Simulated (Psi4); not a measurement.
**PBE0/aug-cc-pVDZ (sweep point 1) run of CH3F (fluoromethane)**

What is the energy change on altering one bond length of CH3F (fluoromethane) at PBE0/aug-cc-pVDZ (sweep point 1)? 

The results are computed with Psi4 1.11.

## 1. The molecule

The species is CH3F (5 atoms), meant as a singlet with charge 0. SMILES: `CF`. The coordinates come from a PBE0-D4/def2-TZVP relaxation.

Bond lengths: C1–F2 1.376 Å, C1–H3 1.092 Å, C1–H4 1.092 Å, C1–H5 1.092 Å. Angles: F2–C1–H3 109.1°, F2–C1–H4 109.1°, F2–C1–H5 109.1°, H3–C1–H4 109.9°, H3–C1–H5 109.9°, H4–C1–H5 109.9°.

## 2. The energy at PBE0/aug-cc-pVDZ (sweep point 1)

File input.inp:

```
memory 1.6 GB

molecule {
  C     -0.050700     0.032900     0.007800
  F      1.094100    -0.710500    -0.168600
  H     -0.918700    -0.626900    -0.058000
  H     -0.104800     0.796000    -0.772000
  H     -0.019800     0.508500     0.990700
  symmetry c1
}

set {
  basis aug-cc-pVDZ
  reference rks
  puream true
  scf_type pk
  dft_radial_points 99
  dft_spherical_points 590
}

energy('pbe0')
print_variables()
```

The run is started by

```bash
$ psi4 -n 1 input.inp input.out
```

input.out:

```text
[...]
  Running in c1 symmetry.
[...]
  Nuclear repulsion =   37.451250055602642
[...]
  Multiplicity = 1
[...]
  Nalpha       = 9
  Nbeta        = 9
[...]
    Number of basis functions: 73
[...]
   @RKS iter   1:  -139.50654486055913   -3.67942e-01   6.24730e-03 DIIS/ADIIS
[...]
   @RKS iter   7:  -139.61128344516968   -1.84619e-08   1.26798e-07 DIIS
[...]
    Orbital Energies [Eh]
    ---------------------
    Doubly Occupied:
       1A    -24.779866     2A    -10.305304     3A     -1.233685
       4A     -0.725644     5A     -0.510691     6A     -0.502084
       7A     -0.502069     8A     -0.362560     9A     -0.362548
[...]
  @RKS Final Energy:  -139.61128344516968
   => Energetics <=
    Nuclear Repulsion Energy =             37.4512500556026424
    One-Electron Energy =                -266.4501107230284447
    Two-Electron Energy =                 102.1590158359288552
    DFT Exchange-Correlation Energy =     -12.7714386136727409
    Empirical Dispersion Energy =           0.0000000000000000
    VV10 Nonlocal Energy =                  0.0000000000000000
    Total Energy =                       -139.6112834451696756
[...]
 Multipole Moments:
 ------------------------------------------------------------------------------------
     Multipole            Electronic (a.u.)      Nuclear  (a.u.)        Total (a.u.)
 ------------------------------------------------------------------------------------
 L = 1.  Multiply by 2.5417464519 to convert [e a0] to [Debye]
 Dipole X            :          2.4749353           -3.0609235           -0.5859882
 Dipole Y            :         -1.6073256            1.9878344            0.3805088
 Dipole Z            :         -0.3813384            0.4716312            0.0902928
 Magnitude           :                                                    0.7045012
[...]
```

Wall time 13 s (1 thread of AMD EPYC 7R43 (Zen 3), shared host); peak memory 0.89 GiB.

## 3. The distorted shape at the same level

File input.inp:

```
memory 1.6 GB

molecule m {
  0 1
  C     -0.066149    -0.204885    -0.483619
  F      1.078651    -0.948285    -0.660019
  H     -0.934149    -0.864685    -0.549419
  H     -0.120249     0.558215    -1.263419
  H     -0.019800     0.508500     0.990700
  symmetry c1
}

set {
  basis                aug-cc-pVDZ
  reference            rks
  puream               true
  scf_type             pk
  dft_radial_points    99
  dft_spherical_points 590
}

E, wfn = energy('pbe0', return_wfn=True)
```

The run is started by

```bash
$ psi4 -i input.inp -o input.out -n 1
```

input.out:

```text
[...]
  Running in c1 symmetry.
[...]
  Nuclear repulsion =   35.934594313606276
[...]
  Multiplicity = 1
[...]
  Nalpha       = 9
  Nbeta        = 9
[...]
    Number of basis functions: 73
[...]
   @RKS iter   1:  -139.41442815282352   -4.10697e-01   6.28756e-03 ADIIS/DIIS
[...]
   @RKS iter   7:  -139.53747175330386   -1.87873e-07   5.86815e-07 DIIS
[...]
    Orbital Energies [Eh]
    ---------------------
    Doubly Occupied:
       1A    -24.798604     2A    -10.350229     3A     -1.248685
       4A     -0.713583     5A     -0.522495     6A     -0.513991
       7A     -0.475406     8A     -0.374463     9A     -0.323658
[...]
  @RKS Final Energy:  -139.53747175330386
   => Energetics <=
    Nuclear Repulsion Energy =             35.9345943136062758
    One-Electron Energy =                -263.2714129965152097
    Two-Electron Energy =                 100.4619778727960835
    DFT Exchange-Correlation Energy =     -12.6626309431910045
    Empirical Dispersion Energy =           0.0000000000000000
    VV10 Nonlocal Energy =                  0.0000000000000000
    Total Energy =                       -139.5374717533038620
[...]
 Multipole Moments:
 ------------------------------------------------------------------------------------
     Multipole            Electronic (a.u.)      Nuclear  (a.u.)        Total (a.u.)
 ------------------------------------------------------------------------------------
 L = 1.  Multiply by 2.5417464519 to convert [e a0] to [Debye]
 Dipole X            :          2.5069294           -3.0472959           -0.5403665
 Dipole Y            :         -1.9506151            2.1975852            0.2469701
 Dipole Z            :         -1.0289491            0.9051133           -0.1238359
 Magnitude           :                                                    0.6068983
[...]
```

Run time: 12 s. Hardware: 1 thread of AMD EPYC 7R43 (Zen 3), shared host; peak memory 0.89 GiB.

## 4. Results

At PBE0/aug-cc-pVDZ (sweep point 1):

| quantity | value |
| --- | --- |
| first shape: total energy | -139.61128 Eh |
| first shape: dipole moment | 1.79 D |
| first shape: HOMO energy | -9.87 eV |
| first shape: LUMO energy | 0.05 eV |
| first shape: HOMO–LUMO gap | 9.91 eV |
| distorted shape: total energy | -139.53747 Eh |
| distorted shape: dipole moment | 1.54 D |
| distorted shape: HOMO energy | -8.81 eV |
| distorted shape: LUMO energy | -0.79 eV |
| distorted shape: HOMO–LUMO gap | 8.02 eV |
| energy change with the C1–H5 bond stretched from 1.092 to 1.639 Å | 2.009 eV |

With the C1–H5 bond stretched from 1.092 to 1.639 Å the energy rises by 2.01 eV (46 kcal/mol). The first shape isn't relaxed at this level, so the change isn't measured from a minimum.
